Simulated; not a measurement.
Job for the program: R-r2SCAN/def2-TZVPPD on CH4O (SMILES CO) with ghost functions, monomers drawn apart or pushed together. Files ending in .json are basis or fitting sets from the Basis Set Exchange.

Input:
```yaml
crystal:
  periodic: [false, false, false]
  atoms:
    - {symbol: C, position_ang: [0.31074965, -0.56004906, 0.25018440]}
    - {symbol: O, position_ang: [-0.37327765, 0.62179877, 0.66300075]}
    - {symbol: H, position_ang: [0.85708018, -0.40363939, -0.68452736]}
    - {symbol: H, position_ang: [-0.45096744, -1.31991489, 0.08286835]}
    - {symbol: H, position_ang: [1.00265746, -0.91502922, 1.01962444]}
    - {symbol: H, position_ang: [0.27898971, 1.31903466, 0.78971361]}
basis:
  gaussian:
    orbitals: def2-TZVPPD.json
    ghost_atoms:
      - {symbol: C, position_ang: [-0.40766360, 0.23918439, 4.44593714]}
      - {symbol: O, position_ang: [0.74822776, 0.04230401, 4.70993781]}
      - {symbol: H, position_ang: [-0.85994965, 1.24694478, 4.49505661]}
      - {symbol: H, position_ang: [-1.09551056, -0.57668959, 4.15978894]}
hamiltonian:
  xc: {name: r2SCAN}
scf: {lower_state_search: off}
```

Program output:

```
WARN dft: RAYON_NUM_THREADS=2 ignored (pool sized by the plan → 2); use --threads N
Functional definition: r2SCAN
these checks for a lower state are left out or cut short: stability, starts, cluster_reference, orbital_swaps, neighbouring_geometries, increment
integrals: 0.13 GiB planned
1036 factors; their error is unknown
mean field: 1.13 GiB planned
mean field evaluation 1: about -3142.7794 eV, gradient 5.4e1 eV
mean field evaluation 2: about -3133.6185 eV, gradient 8.8e1 eV
mean field evaluation 4: about -3148.5381 eV, gradient 4.4e0 eV
mean field evaluation 8: about -3148.5786 eV, gradient 2.8e-2 eV
mean field evaluation 16: about -3148.5574 eV, gradient 1.1e-5 eV
mean field -3148.55744392 eV, -115.7073518951 hartree, gradient 2.2e-6 eV, S^2 0.000000; 0 other end points of the search recorded, 0 dependent functions left out
reference -3148.55745694 eV, -115.7073523736 hartree; 9, 9 occupied and 247, 247 virtual orbitals, 1036 factors
Total energy: -3148.55745694 eV, -115.7073523736 hartree
Checks for a lower state left out: stability, starts, cluster_reference, orbital_swaps, neighbouring_geometries, increment
```

Self-consistency was reached.

Cost: around 3 core-seconds (rough).
